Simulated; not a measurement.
Job for the program: U-CCSD(T)/cc-pVDZ on BF, a point of a bond scan (R = 2.909 Å).

Input:
```yaml
crystal:
  periodic: [false, false, false]
  atoms:
    - {symbol: B, position_ang: [-0.00000000, -0.00000000, -0.81318356]}
    - {symbol: F, position_ang: [0.00000000, 0.00000000, 2.09620650]}
basis:
  gaussian:
    orbitals: cc-pVDZ
correlation: {method: ccsd_t, electrons: outside_noble_gas}
scf: {omitted_lower_state_checks: [cluster_reference]}
magnetization: {spin_polarized: true, initial_magnetization: 0}
```

The log:

```
WARN dft: RAYON_NUM_THREADS=1 ignored (pool sized by the plan → 1); use --threads N
Functional definition: HF
these checks for a lower state are left out or cut short: cluster_reference
integrals: 0.00 GiB planned
262 factors; integrals over basis functions are off by at most 1.1e-3 eV
mean field: 0.05 GiB planned
mean field evaluation 1: about -3366.2288 eV, gradient 2.8e1 eV
mean field evaluation 2: about -3366.2291 eV, gradient 2.8e1 eV
mean field evaluation 4: about -3369.3413 eV, gradient 4.6e0 eV
mean field evaluation 8: about -3369.6467 eV, gradient 5.7e-2 eV
mean field evaluation 16: about -3371.1390 eV, gradient 3.4e0 eV
mean field evaluation 32: about -3369.6380 eV, gradient 1.1e0 eV
mean field evaluation 64: about -3371.6574 eV, gradient 7.5e-2 eV
mean field evaluation 96: about -3371.6314 eV, gradient 4.6e-3 eV
mean field evaluation 128: about -3371.4818 eV, gradient 3.9e0 eV
mean field evaluation 160: about -3369.3166 eV, gradient 4.4e0 eV
mean field evaluation 192: about -3371.5914 eV, gradient 1.5e-3 eV
mean field evaluation 224: about -3369.6458 eV, gradient 5.7e-2 eV
mean field -3371.72354642 eV, -123.9085548946 hartree, gradient 1.8e-6 eV, S^2 0.962867; 20 other end points of the search recorded, 0 dependent functions left out
2 core orbitals not correlated
reference -3371.72354642 eV, -123.9085548946 hartree; 5, 5 occupied and 21, 21 virtual orbitals, 262 factors
second order -4.93515022 eV of doubles, -0.00000000 eV of singles
coupled cluster: 0.06 GiB planned
cycle   1  -5.50433459 eV  change   -5.7e-1 eV  update   7.8e-2
cycle   2  -5.82824224 eV  change   -3.2e-1 eV  update   3.7e-2
cycle   3  -5.87478873 eV  change   -4.7e-2 eV  update   2.7e-2
cycle   4  -5.89491609 eV  change   -2.0e-2 eV  update   2.1e-2
cycle   5  -5.92807439 eV  change   -3.3e-2 eV  update   1.6e-2
cycle   6  -5.95155876 eV  change   -2.3e-2 eV  update   8.9e-3
cycle   7  -5.95575874 eV  change   -4.2e-3 eV  update   5.2e-3
cycle   8  -5.97049636 eV  change   -1.5e-2 eV  update   4.4e-3
cycle   9  -5.98118871 eV  change   -1.1e-2 eV  update   3.1e-3
cycle  10  -5.98146902 eV  change   -2.8e-4 eV  update   1.4e-3
cycle  11  -5.98241811 eV  change   -9.5e-4 eV  update   7.3e-4
cycle  12  -5.98288403 eV  change   -4.7e-4 eV  update   5.7e-4
cycle  13  -5.98333229 eV  change   -4.5e-4 eV  update   4.4e-4
cycle  14  -5.98349135 eV  change   -1.6e-4 eV  update   2.8e-4
cycle  15  -5.98345848 eV  change    3.3e-5 eV  update   1.4e-4
cycle  16  -5.98333292 eV  change    1.3e-4 eV  update   7.6e-5
cycle  17  -5.98332132 eV  change    1.2e-5 eV  update   3.5e-5
cycle  18  -5.98335056 eV  change   -2.9e-5 eV  update   2.1e-5
cycle  19  -5.98337546 eV  change   -2.5e-5 eV  update   1.7e-5
cycle  20  -5.98338808 eV  change   -1.3e-5 eV  update   1.3e-5
cycle  21  -5.98338227 eV  change    5.8e-6 eV  update   8.4e-6
coupled cluster: 0.06 GiB planned
perturbative correction -0.10894439 eV, -0.0040036324 hartree
WARN: the results are in doubt because among natural orbitals the method converges to other amplitudes
Total energy: -3377.81587307 eV, -124.1324437696 hartree
In doubt: among natural orbitals the method converges to other amplitudes
Checks for a lower state left out: cluster_reference
```

Self-consistency was reached. Its determinant has ⟨S²⟩ = 0.96, a mixture of spin states.

Warnings raised: other amplitudes.

Cost: around 0.5 core-seconds (rough).
